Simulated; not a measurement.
**HAl–Ga–P⁺, doublet in cc-pVDZ: errors against RCCSDT(Q)**

Geometry: that of the HAl–Ga–P, singlet, kept fixed.

```xyz
4

Al    0.0000    0.0000    1.2955
Ga    0.0000    0.0000   -1.0542
P     0.0000    0.0000   -3.1202
H     0.0000    0.0000    2.8789
```

Basis cc-pVDZ. Correlated methods freeze the noble-gas cores and the filled d shells of p-block atoms, which leaves 11 electrons in 44 orbitals. Prefix R: restricted or restricted open-shell reference; prefix U: unrestricted. No spin–orbit coupling is included, and no scalar relativity.

Full CI isn't at hand for all of this; RCCSDT(Q) serves as the reference, and is uncertain by the last step of the cluster series or more. The frozen core follows each run's orbitals, which can shift R against U totals by a few meV for light atoms and by up to 0.1 eV past Ca.

```
UHF ⟨S²⟩                          : 1.536
T1 diagnostic (RCCSD)             : 0.0454
largest doubles amplitude (RCCSD) : 0.116
```

```csv
level,E − E(RHF) (eV)
RMP2,-5.2268
RCCSD,-6.2105
RCCSD(T),-6.5667
```

(1) Estimate how far RCCSDT(Q) in cc-pVDZ lies from RCCSD(T). The table doesn't fix it; the size of (T) and the diagnostics are the guide.

(1) RCCSDT(Q) in cc-pVDZ lies 2.16 kcal/mol below RCCSD(T), which is 26 % of the (T) step (-8.21 kcal/mol). T1 is raised, and the rest is a large part of (T). The miss exceeds 1 kcal/mol.

The other levels:

```json
{"level": "BCCD(T)", "E − E(RCCSDT(Q)) (kcal/mol)": "2.51", "share of correlation (%)": "98.37", "wall time": "29 s"}
{"level": "RCCSDT", "E − E(RCCSDT(Q)) (kcal/mol)": "0.84", "share of correlation (%)": "99.45", "wall time": "–"}
```

The correlation energy at RCCSDT(Q), counted from RHF, is -6.660 eV. That run took 13 s on 2 threads of AMD EPYC 7R13 with a shared H100 80 GB, shared host.

Run but not shown, since their state, orbitals or frozen core can't be matched to the reference's or they repeat it: UHF, UMP2, UCCSD, UCCSD(T), UCCSDT, UCCSDT(Q).

Times hold each run's SCF and search for its determinant on a shared host, so for small cases they say little of a method's own cost; they ran on 1 thread of AMD EPYC 7R13.
